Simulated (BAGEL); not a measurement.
**doublet SiHF−: levels of theory compared**

Aim: a comparison of 5 runs (UHF/STO-3G, UHF/3-21G, ROHF/6-31G*, ROHF/def2-TZVPPD, UHF/def2-TZVPPD) of doublet SiHF−. 

The calculation is run with BAGEL 1.2.2.

2 further runs of the same task are left out: 2 set aside as unsound or not needed.

## Step 1: The molecule

SiHF−: 3 atoms, total charge -1, spin state doublet. SMILES of the parent species: `F[SiH]`. The coordinates come from a PBE0-D4/def2-TZVP relaxation. That shape belongs to the parent species and isn't relaxed for this state.

Bond lengths: F1–Si2 1.612 Å, Si2–H3 1.541 Å. Angles: F1–Si2–H3 96.3°.

## Step 2: A single-point energy at UHF/STO-3G (density fitting with qzvpp-jkfit) (run 1)

File input.json:

```json
{ "bagel": [

{
  "title": "molecule",
  "basis": "sto-3g",
  "df_basis": "qzvpp-jkfit",
  "angstrom": true,
  "geometry": [
    { "atom": "F", "xyz": [   -1.090200,    0.024400,   -0.602300 ] },
    { "atom": "Si", "xyz": [    0.186800,    0.629400,    0.173800 ] },
    { "atom": "H", "xyz": [    0.892400,   -0.718600,    0.415300 ] }
  ]
},
{
  "title": "uhf",
  "charge": -1,
  "nopen": 1
},
{
  "title": "print",
  "file": "orbitals.molden",
  "orbitals": true
}

]}
```

The run is started by

```console
$ BAGEL_NUM_THREADS=1 BAGEL input.json > input.out
```

The program printed:

```text
* using 1 threads per process

  ===============================================================
  ===============================================================

  *** Geometry ***

  { "atom" : "F", "xyz" : [     -2.060179,      0.046109,     -1.138182 ] },
  { "atom" : "Si", "xyz" : [      0.353001,      1.189394,      0.328434 ] },
  { "atom" : "H", "xyz" : [      1.686392,     -1.357957,      0.784803 ] },

  Number of auxiliary basis functions:      223

  Since a DF basis is specified, we compute 2- and 3-index integrals:
    o Being stored without compression. Storage requirement is 0.000 GB

  Number of basis functions:       15
  Number of electrons      :       24

    * METHOD: MOLECULE                             0.03

  *** Open-shell HF ***

  === Nuclear Repulsion ===
    48.1945753490

      * DIIS with orbital gradients will be used.

  === UHF iteration (sto-3g) ===
      0       -383.92238867          0.02913750           0.00
      1       -383.94682693          0.00455593           0.00
      2       -383.94774411          0.00147212           0.00
      3       -383.94790826          0.00041210           0.00
      4       -383.94793311          0.00010708           0.00
      5       -383.94793794          0.00001346           0.00
      6       -383.94793881          0.00000228           0.00
      7       -383.94793903          0.00000127           0.00
      8       -383.94793916          0.00000032           0.00
      9       -383.94793917          0.00000008           0.00
     10       -383.94793917          0.00000004           0.00
     11       -383.94793917          0.00000002           0.00
     12       -383.94793917          0.00000000           0.00
    * SCF iteration converged.

    * S^2 (UHF) is 0.7541

    * Permanent dipole moment:
           (    0.572858,    -0.081340,     0.308877) a.u.

    * METHOD: UHF                                  0.07

    * METHOD: PRINT                                0.00

  ===============================================================
```

Wall time 0.26 s (1 thread of Arm Neoverse V2, shared host).

## Step 3: The energy at UHF/3-21G (density fitting with qzvpp-jkfit) (run 2)

File hf.json:

```json
{ "bagel" : [

{
  "title" : "molecule",
  "basis" : "3-21g",
  "df_basis" : "qzvpp-jkfit",
  "angstrom" : true,
  "geometry" : [
    { "atom" : "F", "xyz" : [   -1.090200,    0.024400,   -0.602300 ] },
    { "atom" : "Si", "xyz" : [    0.186800,    0.629400,    0.173800 ] },
    { "atom" : "H", "xyz" : [    0.892400,   -0.718600,    0.415300 ] }
  ]
},
{ "title" : "uhf", "charge" : -1, "nopen" : 1 },
{ "title" : "print", "file" : "orbitals.molden", "orbitals" : true }

]}
```

The run is started by

```console
$ BAGEL_NUM_THREADS=1 BAGEL hf.json > hf.out
```

The program printed:

```text
* using 1 threads per process

  ===============================================================
  ===============================================================

  *** Geometry ***

  { "atom" : "F", "xyz" : [     -2.060179,      0.046109,     -1.138182 ] },
  { "atom" : "Si", "xyz" : [      0.353001,      1.189394,      0.328434 ] },
  { "atom" : "H", "xyz" : [      1.686392,     -1.357957,      0.784803 ] },

  Number of auxiliary basis functions:      223

  Since a DF basis is specified, we compute 2- and 3-index integrals:
    o Being stored without compression. Storage requirement is 0.001 GB

  Number of basis functions:       24
  Number of electrons      :       24

    * METHOD: MOLECULE                             0.03

  *** Open-shell HF ***

  === Nuclear Repulsion ===
    48.1945753490

      * DIIS with orbital gradients will be used.

  === UHF iteration (3-21g) ===
      0       -386.79018637          0.07905883           0.00
      1       -386.85183533          0.04476286           0.00
      2       -386.86710687          0.02368728           0.00
      3       -386.87286430          0.00098942           0.00
      4       -386.87296740          0.00018844           0.01
      5       -386.87297671          0.00004021           0.00
[... 7 lines of this table left out ...]
     13       -386.87298147          0.00000001           0.00
     14       -386.87298147          0.00000000           0.01
    * SCF iteration converged.

    * S^2 (UHF) is 0.7562

    * Permanent dipole moment:
           (    0.457320,     0.273589,     0.284277) a.u.

    * METHOD: UHF                                  0.11

    * METHOD: PRINT                                0.00

  ===============================================================
```

It took 0.3 s on 1 thread of Arm Neoverse V2, shared host.

Runs 3 to 4 aren't shown in full; the table further down has their settings and results.

## Step 4: A single-point energy at UHF/def2-TZVPPD (density fitting with qzvpp-jkfit) (run 5)

File input.json:

```json
{ "bagel" : [

{
  "title" : "molecule",
  "basis" : "def2-tzvppd.json",
  "df_basis" : "qzvpp-jkfit",
  "angstrom" : true,
  "geometry" : [
    { "atom" : "F", "xyz" : [      -1.090200,       0.024400,      -0.602300 ] },
    { "atom" : "Si", "xyz" : [       0.186800,       0.629400,       0.173800 ] },
    { "atom" : "H", "xyz" : [       0.892400,      -0.718600,       0.415300 ] }
  ]
},

{ "title" : "uhf", "charge" : -1, "nopen" : 1 },

{ "title" : "print", "file" : "orbitals.molden", "orbitals" : true }

]}
```

The basis set def2-TZVPPD is read from a file made from the Basis Set Exchange's data (not shown).

The run is started by

```console
$ BAGEL_NUM_THREADS=1 BAGEL input.json > input.out
```

The program printed:

```text
* using 1 threads per process

  ===============================================================
  ===============================================================

  *** Geometry ***

  { "atom" : "F", "xyz" : [     -2.060179,      0.046109,     -1.138182 ] },
  { "atom" : "Si", "xyz" : [      0.353001,      1.189394,      0.328434 ] },
  { "atom" : "H", "xyz" : [      1.686392,     -1.357957,      0.784803 ] },

  Number of auxiliary basis functions:      223

  Since a DF basis is specified, we compute 2- and 3-index integrals:
    o Being stored without compression. Storage requirement is 0.020 GB

  Number of basis functions:      105
  Number of electrons      :       24

    * METHOD: MOLECULE                             0.07

  *** Open-shell HF ***

  === Nuclear Repulsion ===
    48.1945753490

      * DIIS with orbital gradients will be used.

  === UHF iteration (def2-tzvppd.json) ===
      0       -388.83056157          0.04230877           0.04
      1       -388.92994311          0.03373744           0.04
      2       -388.97754247          0.02179542           0.04
      3       -389.01542881          0.00103458           0.04
      4       -389.01603127          0.00032191           0.04
      5       -389.01616037          0.00011890           0.04
[... 11 lines of this table left out ...]
     17       -389.01622673          0.00000002           0.04
     18       -389.01622673          0.00000001           0.04
    * SCF iteration converged.

    * S^2 (UHF) is 0.7870

    * Permanent dipole moment:
           (    0.723618,     0.518941,     0.459392) a.u.

    * METHOD: UHF                                  0.92

    * METHOD: PRINT                                0.02

  ===============================================================
```

It took 1.2 s on 1 thread of Arm Neoverse V2, shared host.

## Step 5: All runs side by side

```tsv
run	level	energy (Eh)	⟨S²⟩	wall time
1	UHF/STO-3G (density fitting with qzvpp-jkfit)	-383.947939	0.754	0.26 s
2	UHF/3-21G (density fitting with qzvpp-jkfit)	-386.872981	0.756	0.3 s
3	ROHF/6-31G* (density fitting with qzvpp-jkfit, spherical functions)	-388.918831	0.750	0.34 s
4	ROHF/def2-TZVPPD (density fitting with qzvpp-jkfit)	-389.010871	0.750	1.1 s
5	UHF/def2-TZVPPD (density fitting with qzvpp-jkfit)	-389.016227	0.787	1.2 s
```

## Step 6: Results

| quantity | value |
| --- | --- |
| run 5: total energy | -389.01623 Eh |
| run 5: ⟨S²⟩ | 0.787 |

In words: In run 1 the basis is minimal, so the values are rough. All runs together took 3.1 s, the longest 1.2 s.
